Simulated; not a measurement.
We consider fcc Au, described by LDA (plane waves, PAW).

Run with plane-wave cutoff 520 eV, 18×18×18 k mesh, Fermi–Dirac smearing 0.1 eV, perturbation theory, force constants from a 6×6×6 q mesh, scalar-relativistic PAW data made under PBE.

Quasi-harmonic lattice constant against temperature at zero pressure (zero-point motion included); the last value is withheld.

```tsv
T (K)	lattice constant (Å)
300	4.0663
400	4.0729
500	4.0799
600	4.0875
700	4.0957
800	?
```

Q: Fit a straight line to the rows shown and predict the value at 800 K, and give the mean linear expansion coefficient over the rows shown.

A: Means: 500 K and 4.08046 Å. Σ(T − T̄)(y − ȳ) = 7.3400 and Σ(T − T̄)² = 100000, so the slope is 7.34e-05 Å/K. Divided by the mean, α = 18.0 × 10⁻⁶/K. At 800 K: 4.08046 + (7.34e-05) × 300 = 4.1025 Å. The run gives 4.1046 Å.

At 300 K the run's own coefficient is 15.7 × 10⁻⁶/K.

Anharmonicity beyond the change of volume is left out, and so is the electrons' share.
